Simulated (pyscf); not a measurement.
Homolytic dissociation enthalpies at 298 K of Ge–O, O–Si, O–Sn bonds in 8 gas-phase molecules, in eV. PySCF, gas phase, ωB97X-D3(BJ)/def2-SVP geometries. Both columns use the same structures and thermal terms. Rows were drawn at random from the closed-shell molecules with such a bond whose radicals are computed, keep their shape and have no isomer in the data more than 5 kcal/mol lower.

| row | molecule | radicals | r²SCAN/def2-TZVP | ωB97M-D3(BJ)/def2-TZVP |
|---|---|---|---|---|
| 1 | HO–Sn(OH)(OH)–OH | OH• + HO–Sn•(OH)–OH | 3.61 | 3.78 |
| 2 | HO–Ge(OH)(OH)–OH | OH• + HO–Ge•(OH)–OH | 4.46 | 4.61 |
| 3 | H₂N–Si(NH₂)(NH₂)–OH | H₂N–Si•(NH₂)–NH₂ + OH• | 5.63 | 5.92 |
| 4 | HO–Si(SiH₃)(SiH₃)–Cl | OH• + H₃Si–Si•(SiH₃)–Cl | 4.94 | 5.16 |
| 5 | F–CH(F)–O–Si(F)(F)–F | •O–CH(F)–F + F–Si•(F)–F | 5.31 | ? |
| 6 | H₃C–Si(OH)(OH)–OH | H₃C–Si•(OH)–OH + OH• | 5.66 | 5.94 |
| 7 | HO–Sn(Cl)(Cl)–Cl | OH• + Cl–Sn•(Cl)–Cl | 3.46 | 3.59 |
| 8 | HO–P(OH)–O–SiH₃ | •O–P(OH)–OH + SiH₃• | 3.44 | 4.04 |

**Question.** Fit a line that carries the r²SCAN values to the last column and predict row 5.

**Answer.** In the 7 complete rows the last column lies 0.13 to 0.60 eV from r²SCAN (mean 0.26, median 0.22). Least squares gives y = 0.35 + 0.98·x with residuals of 0.15 eV (root mean square). For row 5: 0.35 + 0.98 × 5.31 = 5.55 eV. The computed value is 5.62 eV, 0.07 over the line. Left out: the spin-orbit lowering of OH. Elements up to Kr have no core potential and no relativistic terms here. Elements past Kr carry the def2 core potentials, without spin-orbit coupling.
